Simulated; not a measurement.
Isomers of C4H7FO, relaxed with PBE0-D4/def2-TZVP; electronic energies, one conformer each and not always the lowest. Functionals use def2-TZVPP; CBS adds triple-zeta CCSD(T) − MP2 to the MP2 limit of def2-TZVPP and def2-QZVPP.

(1) Order them by energy at frozen-core CCSD(T)/CBS, lowest first. (An estimate is asked.)
A. `CO/C(C)=C\F`
B. `FC1CCOC1`
C. `FC1CCCO1`
D. `C/C=C(\F)OC`
E. `CC(C)(F)C=O`

(2) How do ωB97M-V, PBE-D4, r2SCAN-D4, B3LYP place them (kcal/mol, against `FC1CCCO1`)? (Best estimate.)

## Answers

(1) C (0.0 kcal/mol), E (3.1 kcal/mol), B (9.5 kcal/mol), D (22.9 kcal/mol), A (28.2 kcal/mol).

(2) The program gave:
```
       isomer  ωB97M-V  PBE-D4  r2SCAN-D4  B3LYP
`CC(C)(F)C=O`      3.6     3.6        3.3    0.8
`C/C=C(\F)OC`     22.4    20.1       20.8   16.9
   `FC1CCOC1`      9.5     9.6        9.9    9.1
`CO/C(C)=C\F`     28.5    25.7       27.0   22.9
```

B3LYP here is the variant with VWN-RPA as its local correlation; programs differ in this.

Wall times of runs on species here (13 atoms): PBE-D4/def2-TZVPP single point (5 runs), 2.5 to 5.5 s each; CCSD(T)/def2-TZVPP single point (5 runs), 4 to 7.5 min each. They ran on 4 threads of various AMD EPYC, Arm Neoverse and Intel Xeon processors. The hosts were shared, so the times are rough. The program was a development build.
